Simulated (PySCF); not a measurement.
Calculation: PBE-D3(BJ)/def2-TZVP // PBE-D3(BJ)/def2-SVP in PySCF. Gas-phase values, no solvent. 

Reference species (SMILES): `CN(C)C` (neutral, multiplicity 1).

```yaml
HOMO–LUMO gap: 5.10 eV
dipole_moment: 0.33 D
```

Changed species: `n1ccccc1` (free base pyridine; the reference has free base N(CH3)3).

### Question
What does the change do to the HOMO–LUMO gap and dipole moment?

### Answer
the HOMO–LUMO gap falls by 1.06 eV, to 4.04 eV; the dipole moment rises by 1.84 D, to 2.17 D.
